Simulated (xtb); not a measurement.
xtb input (GFN-FF):

```bash
xtb mol.xyz --gfnff --opt tight --chrg 0 --uhf 0
```
mol.xyz:
```
3

C     -0.00000000    -0.00000000    -0.73641303
N      0.00000000     0.00000000     0.42763309
H      0.00000000     0.00000000     1.42504654
```

Output:

```
           -------------------------------------------------
          |                Calculation Setup                |
           -------------------------------------------------

          ==================== Thresholds ====================
          CN  :   150.00000
          rep :   500.00000
          disp:  2500.00000
          HB1 :   250.00000
          HB2 :   450.00000

          Pauling EN used:
          Z : 1  EN :  2.20
          Z : 6  EN :  2.55
          Z : 7  EN :  3.04
          electric field strengths (au): 0.000

           -------------------------------------------------
          |           Force Field Initialization            |
           -------------------------------------------------

          distances ...
          ----------------------------------------
          generating topology and atomic info file ...
          pair mat ...
          computing topology distances matrix with Floyd-Warshall algo ...
          making topology EEQ charges ...
          #fragments for EEQ constrain: 1
          ----------------------------------------
          generating topology and atomic info file ...
          pair mat ...
          computing topology distances matrix with Floyd-Warshall algo ...
          making topology EEQ charges ...
          #fragments for EEQ constrain: 1
          rings ...
          # BATM   0
          # H in HB   1
          doing iterative Hueckel for 1 subsystem(s) ...

  atom   neighbors  erfCN metchar sp-hybrid imet pi  qest     coordinates
    1  C       1    0.98   0.00         1    0    1   0.064   -0.000000   -0.000000   -1.391619
    2  N       2    1.92   0.00         1    0    1  -0.248    0.000000    0.000000    0.808109
    3  H       1    0.98   0.00         0    0    0   0.184    0.000000    0.000000    2.692948

          #atoms :   3
          #bonds :   2
          #angl  :   1
          #tors  :   0
          #nmol  :   1
          #optfrag :   1
           -------------------------------------------------
          |                   G F N - F F                   |
          |          A general generic force-field          |
          |                  Version 1.0.3                  |
           -------------------------------------------------
          Number of HB bonds (bound hydrogen)     6
          Number of HB bonds (unbound hydrogen)   0
          Number of XB bonds                      0

 E+G (total)                   0 d,  0 h,  0 min,  0.000 sec
 distance/D3 list               ...        0 min,  0.000 sec (  1.282%)
 non bonded repulsion           ...        0 min,  0.000 sec ( 21.459%)
 dCN                            ...        0 min,  0.000 sec (  3.432%)
 EEQ energy and q               ...        0 min,  0.000 sec (  9.914%)
 D3                             ...        0 min,  0.000 sec ( 16.644%)
 EEQ gradient                   ...        0 min,  0.000 sec (  6.797%)
 bonds                          ...        0 min,  0.000 sec ( 10.108%)
 bend and torsion               ...        0 min,  0.000 sec (  4.338%)
 bonded ATM                     ...        0 min,  0.000 sec (  0.651%)
 HB/XB (incl list setup)        ...        0 min,  0.000 sec ( 16.851%)

         :::::::::::::::::::::::::::::::::::::::::::::::::::::
         ::                     SUMMARY                     ::
         :::::::::::::::::::::::::::::::::::::::::::::::::::::
         :: total energy              -0.704615501194 Eh    ::
         :: gradient norm              0.035855346896 Eh/a0 ::
         ::.................................................::
         :: bond energy               -0.720440910915 Eh    ::
         :: angle energy               0.000000000000 Eh    ::
         :: torsion energy             0.000000000000 Eh    ::
         :: repulsion energy           0.037886398495 Eh    ::
         :: electrostat energy        -0.021657504566 Eh    ::
         :: dispersion energy         -0.000403484208 Eh    ::
         :: HB energy                  0.000000000000 Eh    ::
         :: XB energy                  0.000000000000 Eh    ::
         :: bonded atm energy          0.000000000000 Eh    ::
         :: external energy            0.000000000000 Eh    ::
         :: add. restraining           0.000000000000 Eh    ::
         :: total charge               0.000000000000 e     ::
         :::::::::::::::::::::::::::::::::::::::::::::::::::::

      -----------------------------------------------------------
     |                   =====================                   |
     |                        A N C O P T                        |
     |                   =====================                   |
     |               Approximate Normal Coordinate               |
     |                Rational Function Optimizer                |
      -----------------------------------------------------------
      -----------------------------------------------------------
     |                   =====================                   |
     |                        A N C O P T                        |
     |                   =====================                   |
     |               Approximate Normal Coordinate               |
     |                Rational Function Optimizer                |
      -----------------------------------------------------------

          ...................................................
          :                      SETUP                      :
          :.................................................:
          :   optimization level             tight          :
          :   max. optcycles                   200          :
          :   ANC micro-cycles                  20          :
          :   degrees of freedom                 4          :
          :.................................................:
          :   RF solver                   davidson          :
          :   write xtbopt.log                true          :
          :   linear (good luck)              true          :
          :   energy convergence         0.1000000E-05 Eh   :
          :   grad. convergence          0.8000000E-03 Eh/α :
          :   maxmium RF displ.          1.0000000          :
          :   Hlow (freq-cutoff)         0.1000000E-01      :
          :   Hmax (freq-cutoff)         5.0000000          :
          :   S6 in model hess.         20.0000000          :
          ...................................................

generating ANC from exact Hessian ...
Using GFN-FF Lindh-Hessian
 Shifting diagonal of input Hessian by    0.0000000000000000
 Lowest  eigenvalues of input Hessian
    0.000000    0.000000    0.000000    0.000000    0.000000    0.786094
    1.590930    1.590930    2.806565
 Highest eigenvalues
    0.000000    0.000000    0.786094    1.590930    1.590930    2.806565

........................................................................
.............................. CYCLE    1 ..............................
........................................................................
     iter. time                 ...        0 min,  0.000 sec
 * total energy  :    -0.7046155 Eh     change        0.0000000E+00 Eh
   gradient norm :     0.0358553 Eh/α   predicted     0.0000000E+00 (   0.00%)
   displ. norm   :     0.0137165 α      lambda       -0.4733454E-03
   maximum displ.:     0.0126898 α      in ANC's #4, #1, #2, ...

........................................................................
.............................. CYCLE    2 ..............................
........................................................................
     iter. time                 ...        0 min,  0.000 sec
 * total energy  :    -0.7048587 Eh     change       -0.2432064E-03 Eh
   gradient norm :     0.0014605 Eh/α   predicted    -0.2367166E-03 (  -2.67%)
   displ. norm   :     0.0019294 α      lambda       -0.1632359E-05
   maximum displ.:     0.0018106 α      in ANC's #1, #4, #2, ...

........................................................................
.............................. CYCLE    3 ..............................
........................................................................
     iter. time                 ...        0 min,  0.000 sec
 * total energy  :    -0.7048596 Eh     change       -0.9262764E-06 Eh
   gradient norm :     0.0004638 Eh/α   predicted    -0.8167429E-06 ( -11.83%)
   displ. norm   :     0.0003267 α      lambda       -0.8594433E-07
   maximum displ.:     0.0002608 α      in ANC's #1, #4, #2, ...

   *** GEOMETRY OPTIMIZATION CONVERGED AFTER 3 ITERATIONS ***

------------------------------------------------------------------------
 total energy gain   :        -0.0002441 Eh       -0.1532 kcal/mol
 total RMSD          :         0.0079566 a0        0.0042 Å
 total power (kW/mol):        -0.2136568 (step)-1804.5184 (real)
------------------------------------------------------------------------

 ANCopt (total)                0 d,  0 h,  0 min,  0.000 sec
 optimizer setup                ...        0 min,  0.000 sec ( 15.091%)
 model hessian                  ...        0 min,  0.000 sec (  3.709%)
 ANC generation                 ...        0 min,  0.000 sec ( 10.886%)
 coordinate transformation      ...        0 min,  0.000 sec (  3.074%)
 single point calculation       ...        0 min,  0.000 sec ( 14.211%)
 optimization log               ...        0 min,  0.000 sec (  9.849%)
 hessian update                 ...        0 min,  0.000 sec (  0.910%)
 rational function              ...        0 min,  0.000 sec ( 22.266%)

================
 final structure:
================
3
 xtb: 6.7.1
C           -0.00000000000000        0.00000000000000       -0.73136923548238
N            0.00000000000000       -0.00000000000000        0.42237036380141
H            0.00000000000000        0.00000000000000        1.42526547168097

 Bond Distances (Angstroems)
 ---------------------------
C1-N2=1.1537         N2-C1=1.1537         N2-H3=1.0029         H3-N2=1.0029
 N  H  Rav=1.0029 sigma=0.0000  Rmin=1.0029  Rmax=1.0029     1
 N  C  Rav=1.1537 sigma=0.0000  Rmin=1.1537  Rmax=1.1537     1

 selected bond angles (degree)
 --------------------
H3-N2-C1=180.00

 selected dihedral angles (degree)
 ---------------------------------

           -------------------------------------------------
          |                Final Singlepoint                |
           -------------------------------------------------
         :::::::::::::::::::::::::::::::::::::::::::::::::::::
         ::                     SUMMARY                     ::
         :::::::::::::::::::::::::::::::::::::::::::::::::::::
         :: total energy              -0.704859633906 Eh    ::
         :: gradient norm              0.000463833136 Eh/a0 ::
         ::.................................................::
         :: bond energy               -0.722888999131 Eh    ::
         :: angle energy               0.000000000000 Eh    ::
         :: torsion energy             0.000000000000 Eh    ::
         :: repulsion energy           0.040036601060 Eh    ::
         :: electrostat energy        -0.021603717230 Eh    ::
         :: dispersion energy         -0.000403518605 Eh    ::
         :: HB energy                  0.000000000000 Eh    ::
         :: XB energy                  0.000000000000 Eh    ::
         :: bonded atm energy          0.000000000000 Eh    ::
         :: external energy            0.000000000000 Eh    ::
         :: add. restraining           0.000000000000 Eh    ::
         :: total charge              -0.000000000000 e     ::
         :::::::::::::::::::::::::::::::::::::::::::::::::::::

           -------------------------------------------------
          |                Property Printout                |
           -------------------------------------------------

molecular dipole:
                 x           y           z       tot (Debye)
 q only:        0.000       0.000       0.178       0.453
           -------------------------------------------------
          |                Geometry Summary                 |
           -------------------------------------------------

      molecular mass/u    :       27.0253799
   center of mass at/Å    :        0.0000000      -0.0000000      -0.0529755
  moments of inertia/u·Å² :        0.1125508E-35   0.1089497E+02   0.1089497E+02
rotational constants/cm⁻¹ :        0.1497780E+38   0.1547285E+01   0.1547285E+01

 * 2 selected distances

     #   Z          #   Z                                           value/Å
     1   6 C        2   7 N                                       1.1537397 (max)
     2   7 N        3   1 H                                       1.0028952 (min)

 * 2 distinct bonds (by element types)

   Z      Z             #   av. dist./Å        max./Å        min./Å
   1 H    7 N           1     1.0028952     1.0028952     1.0028952
   6 C    7 N           1     1.1537397     1.1537397     1.1537397

optimized geometry written to: xtbopt.xyz

           -------------------------------------------------
          | TOTAL ENERGY               -0.704859633906 Eh   |
          | GRADIENT NORM               0.000463833136 Eh/α |
           -------------------------------------------------
########################################################################
[WARNING] Runtime exception occurred
-1- gfnff_setup: Could not read topology file.
########################################################################

------------------------------------------------------------------------
------------------------------------------------------------------------
 total:
 SCF:
Note: The following floating-point exceptions are signalling: IEEE_UNDERFLOW_FLAG IEEE_DENORMAL
normal termination of xtb
 ANC optimizer:
```
